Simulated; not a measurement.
Job for the program: R-CCSD(T)/aug-cc-pV(D+d)Z on CH3Cl (SMILES CCl) with ghost functions. Files ending in .json are basis or fitting sets from the Basis Set Exchange.

Input:
```yaml
crystal:
  periodic: [false, false, false]
  atoms:
    - {symbol: C, position_ang: [-0.82966691, -0.69751238, 3.30188723]}
    - {symbol: Cl, position_ang: [0.96058934, -0.62964013, 3.14063469]}
    - {symbol: H, position_ang: [-1.26099158, -0.46245374, 2.33320115]}
    - {symbol: H, position_ang: [-1.10146918, -1.70088001, 3.61463288]}
    - {symbol: H, position_ang: [-1.12786410, 0.03192218, 4.04850882]}
basis:
  gaussian:
    orbitals: aug-cc-pV_D+d_Z.json
    ghost_atoms:
      - {symbol: S, position_ang: [-0.31625139, 0.11783703, -0.45729565]}
      - {symbol: H, position_ang: [-0.22977986, 1.43462952, -0.20979202]}
      - {symbol: H, position_ang: [0.59313329, -0.17891188, 0.48813437]}
magnetization: {spin_polarized: false}
correlation: {method: ccsd_t, electrons: outside_noble_gas}
scf: {lower_state_search: off}
```

Give the final energy of this run.

-499.4726 hartree (reference determinant -499.1243, T1 diagnostic 0.008).

How many basis functions does it have, and what does it roughly cost on one machine?

132 functions; about 10 core-seconds (a rough figure).
